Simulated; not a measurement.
Relaxed structures of C4H5 (charge -1), closed shell (PBE0-D4/def2-TZVPD; forces vanish, vibrations not checked; lower isomers may exist, and structures with a doubtful reference or unclear bonds are left out; Å). Basis: def2-TZVPPD; cores frozen in the correlated methods.

Task: Rank them by CCSD(T) energy, lowest first, and give each one's height above the lowest. Links in brackets join atoms within 1.22 times the sum of their covalent radii (1.1 for two metals). (An estimate is asked for; the value comes from the calculation.)
A.
C₄H₅ ([CH][C]1[CH2][CH2]1), total charge -1
```
9
angstrom
C -0.1904 1.3841 -0.6635
C 0.0430 0.2562 0.0053
C 0.8517 -0.3993 1.0462
C -0.2381 -1.1778 0.2953
H -1.0148 1.1960 -1.3884
H 0.6701 -0.1769 2.1000
H 1.8898 -0.6704 0.8417
H -1.1303 -1.4594 0.8582
H 0.0894 -1.9531 -0.4004
```
B.
C₄H₅ ([CH3][C]1[C][CH2]1), total charge -1
```
9
angstrom
C -0.2489 1.4055 -0.6138
C 0.1779 0.1508 0.0354
C 1.1320 -0.5041 0.6591
C -0.2914 -1.1914 0.3658
H -0.5218 1.2532 -1.6691
H 0.5555 2.1539 -0.5798
H -1.1350 1.8420 -0.1283
H -0.9808 -1.3767 1.2043
H -0.3564 -1.9881 -0.3918
```
C.
C₄H₅ ([CH2][C]1[CH][CH2]1), total charge -1
```
9
angstrom
C -0.2241 1.2649 -0.8735
C 0.0272 0.3216 0.0691
C 0.6583 -0.2233 1.1578
C -0.2883 -1.1001 0.3731
H -1.0076 1.1225 -1.6124
H 0.3072 2.2149 -0.8856
H 1.7191 -0.3739 1.3335
H -1.2447 -1.3991 0.8211
H 0.0529 -1.8277 -0.3831
```

Result: By the calculation: C (0.00 kcal/mol), B (5.18 kcal/mol), A (11.04 kcal/mol). Heights count from the lowest.

No T1 diagnostic of these runs exceeds 0.015.

For scale, one of the runs: CCSD(T)/def2-TZVPPD, 233 basis functions, launched by `dft run in.yaml --threads 2 --pin off --events-out ev --progress --plain --max-ram 4352MiB`. The run took 7.9 min on 2 CPU threads of an Arm Neoverse V2 (shared host), with 1.8 GiB of host memory at its peak.
